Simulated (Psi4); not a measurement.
**SiH3Cl (SiClH3): MP2/aug-cc-pV(D+d)Z (density fitting for correlation)**

What is the energy change on altering one bond length of SiH3Cl (SiClH3) at MP2/aug-cc-pV(D+d)Z (density fitting for correlation)? 

The results are computed with Psi4 1.11.

5 further runs of the same task are left out: 1 that didn't finish, 4 set aside as unsound or not needed.

## 1. Starting point

SiH3Cl: 5 atoms, total charge 0, spin state singlet. As SMILES, `[H][Si]([H])([H])Cl`. The shape is that of a GFN2-xTB optimisation.

Bond lengths: Si1–Cl2 2.010 Å, Si1–H3 1.458 Å, Si1–H4 1.458 Å, Si1–H5 1.458 Å. Angles: Cl2–Si1–H3 108.3°, Cl2–Si1–H4 108.2°, Cl2–Si1–H5 108.0°, H3–Si1–H4 110.8°, H3–Si1–H5 110.8°, H4–Si1–H5 110.7°.

## 2. The energy at MP2/aug-cc-pV(D+d)Z (density fitting for correlation)

File job.py:

```python
import psi4

psi4.set_memory('1600 MB')
psi4.set_num_threads(1)
psi4.set_output_file('run.log', False)

geom = psi4.geometry("""
0 1
Si
Cl 1 2.010196
H 1 1.458359 2 108.3209
H 1 1.458326 3 110.77236 2 118.46061
H 1 1.458469 4 110.72586 3 -123.30291
units angstrom
no_reorient
no_com
""")

psi4.set_options({
    'scf_type': 'pk',
    'freeze_core': True,
    'mp2_type': 'df',
})

e_tot = psi4.energy('mp2/aug-cc-pV(D+d)Z')
print(f'total energy {e_tot:.8f} hartree = {e_tot * 27.211386:.5f} eV')
for k, v in sorted(psi4.core.scalar_variables().items()):
    print(f'{k:45s} {v:18.10f}')
```

Run with:

```bash
$ python job.py
```

run.log:

```text
[...]
  Running in c1 symmetry.
[...]
  Nuclear repulsion =   88.098845858526971
[...]
  Multiplicity = 1
[...]
  Nalpha       = 17
  Nbeta        = 17
[...]
    Number of basis functions: 91
[...]
   @RHF iter   1:  -750.20972866778470   -3.10479e-01   1.56486e-03 ADIIS/DIIS
[...]
   @RHF iter  10:  -750.23336304921395   -1.36424e-12   2.13948e-09 DIIS
[...]
    Orbital Energies [Eh]
    ---------------------
    Doubly Occupied:
       1A   -104.828226     2A    -68.822238     3A    -10.557938
       4A     -8.025264     5A     -8.022557     6A     -8.022556
       7A     -6.167456     8A     -4.274985     9A     -4.272970
      10A     -4.272969    11A     -1.109107    12A     -0.736179
      13A     -0.536949    14A     -0.535668    15A     -0.535644
      16A     -0.452797    17A     -0.452608
[...]
  @RHF Final Energy:  -750.23336304921395
   => Energetics <=
    Nuclear Repulsion Energy =             88.0988458585269711
    One-Electron Energy =               -1213.4121963854352089
    Two-Electron Energy =                 375.0799874776942033
    Total Energy =                       -750.2333630492139491
[...]
 Multipole Moments:
 ------------------------------------------------------------------------------------
     Multipole            Electronic (a.u.)      Nuclear  (a.u.)        Total (a.u.)
 ------------------------------------------------------------------------------------
 L = 1.  Multiply by 2.5417464519 to convert [e a0] to [Debye]
 Dipole X            :         -0.0031606            0.0021460           -0.0010146
 Dipole Y            :          0.0064081           -0.0043544            0.0020536
 Dipole Z            :          4.5914514           -5.1226838           -0.5312324
 Magnitude           :                                                    0.5312374
[...]
```

Standard output:

```text
total energy -750.49327367 hartree = -20421.96216 eV
CURRENT CORRELATION ENERGY                         -0.2599106242
CURRENT ENERGY                                   -750.4932736735
CURRENT REFERENCE ENERGY                         -750.2333630492
CUSTOM SCS-MP2 CORRELATION ENERGY                  -0.2631553439
CUSTOM SCS-MP2 TOTAL ENERGY                      -750.4965183931
DD SOLVATION ENERGY                                 0.0000000000
HF KINETIC ENERGY                                 750.3529292266
HF POTENTIAL ENERGY                             -1500.5862922758
HF TOTAL ENERGY                                  -750.2333630492
HF VIRIAL RATIO                                     1.9998406534
MP2 CORRELATION ENERGY                             -0.2599106242
MP2 DOUBLES ENERGY                                 -0.2599106242
MP2 OPPOSITE-SPIN CORRELATION ENERGY               -0.2036751567
MP2 SAME-SPIN CORRELATION ENERGY                   -0.0562354676
MP2 SINGLES ENERGY                                 -0.0000000000
MP2 TOTAL ENERGY                                 -750.4932736735
NUCLEAR REPULSION ENERGY                           88.0988458585
ONE-ELECTRON ENERGY                             -1213.4121963854
PCM POLARIZATION ENERGY                             0.0000000000
PE ENERGY                                           0.0000000000
SCF ITERATION ENERGY                             -750.2333630492
SCF ITERATIONS                                     10.0000000000
SCF TOTAL ENERGY                                 -750.2333630492
SCS-MP2 CORRELATION ENERGY                         -0.2631553439
SCS-MP2 TOTAL ENERGY                             -750.4965183931
TWO-ELECTRON ENERGY                               375.0799874777
```

Wall time 4.2 s (1 thread of Intel Xeon 6975P-C (Granite Rapids), shared host); peak memory 0.45 GiB.

## 3. The distorted shape at the same level

File job.inp:

```
memory 1600 mb

molecule {
  0 1
  Si     1.051843    -1.800688     0.526191
  Cl     1.062243    -1.823468     2.536231
  H      2.433883    -1.791418     0.060691
  H     -0.700750     1.203700    -0.566480
  H      0.359003    -2.998648     0.065761
  units angstrom
  no_reorient
  no_com
}

set reference rhf
set scf_type pk
set freeze_core true
set mp2_type df

energy_value, wavefunction = energy("mp2/aug-cc-pV(D+d)Z", return_wfn=True)
print_variables()
```

Run with:

```bash
$ psi4 -n 1 job.inp job.out
```

job.out:

```text
[...]
  Running in c1 symmetry.
[...]
  Nuclear repulsion =   83.592067577443245
[...]
  Multiplicity = 1
[...]
  Nalpha       = 17
  Nbeta        = 17
[...]
    Number of basis functions: 91
[...]
   @RHF iter   1:  -749.98236698102141   -3.73244e-01   1.56405e-03 ADIIS/DIIS
[...]
   @RHF iter  11:  -750.01014174716920   -9.32232e-12   5.17581e-09 DIIS
[...]
    Orbital Energies [Eh]
    ---------------------
    Doubly Occupied:
       1A   -104.875600     2A    -68.914580     3A    -10.604043
       4A     -8.071297     5A     -8.068573     6A     -8.068364
       7A     -6.252227     8A     -4.358993     9A     -4.357664
      10A     -4.356596    11A     -1.150024    12A     -0.756104
      13A     -0.580276    14A     -0.578169    15A     -0.523507
      16A     -0.493700    17A     -0.283140
[...]
  @RHF Final Energy:  -750.01014174716920
   => Energetics <=
    Nuclear Repulsion Energy =             83.5920675774432453
    One-Electron Energy =               -1202.6187094394476844
    Two-Electron Energy =                 369.0165001148351962
    Total Energy =                       -750.0101417471692002
[...]
 Multipole Moments:
 ------------------------------------------------------------------------------------
     Multipole            Electronic (a.u.)      Nuclear  (a.u.)        Total (a.u.)
 ------------------------------------------------------------------------------------
 L = 1.  Multiply by 2.5417464519 to convert [e a0] to [Debye]
 Dipole X            :        -65.0140139           65.9062187            0.8922048
 Dipole Y            :        111.4702783         -112.9960867           -1.5258085
 Dipole Z            :        -94.2968253           94.5667576            0.2699323
 Magnitude           :                                                    1.7880113
[...]
```

Wall time 4.5 s (1 thread of Intel Xeon 6975P-C (Granite Rapids), shared host); peak memory 0.45 GiB.

## 4. Results

Level: MP2/aug-cc-pV(D+d)Z (density fitting for correlation), 10 core orbitals frozen.

```
                                                          quantity          value
                                         first shape: total energy  -750.49327 Eh
                  first shape: HOMO energy (Hartree–Fock orbitals)      -12.32 eV
                  first shape: LUMO energy (Hartree–Fock orbitals)        1.07 eV
                first shape: HOMO–LUMO gap (Hartree–Fock orbitals)       13.38 eV
         first shape: correlation energy (10 core orbitals frozen)     -259.9 mEh
                                     distorted shape: total energy  -750.30397 Eh
              distorted shape: HOMO energy (Hartree–Fock orbitals)       -7.70 eV
              distorted shape: LUMO energy (Hartree–Fock orbitals)       -1.81 eV
            distorted shape: HOMO–LUMO gap (Hartree–Fock orbitals)        5.89 eV
     distorted shape: correlation energy (10 core orbitals frozen)     -293.8 mEh
energy change with the Si1–H4 bond stretched from 1.458 to 3.646 Å       5.151 eV
```

In words: One bond (distorted shape) is far stretched, which a spin-restricted single reference describes badly; perturbation theory on it can break down and give far too much correlation. With the Si1–H4 bond stretched from 1.458 to 3.646 Å the energy rises by 5.15 eV (119 kcal/mol). The first shape isn't relaxed at this level, so the change isn't measured from a minimum. A restricted reference can't describe the breaking bond well at this length.
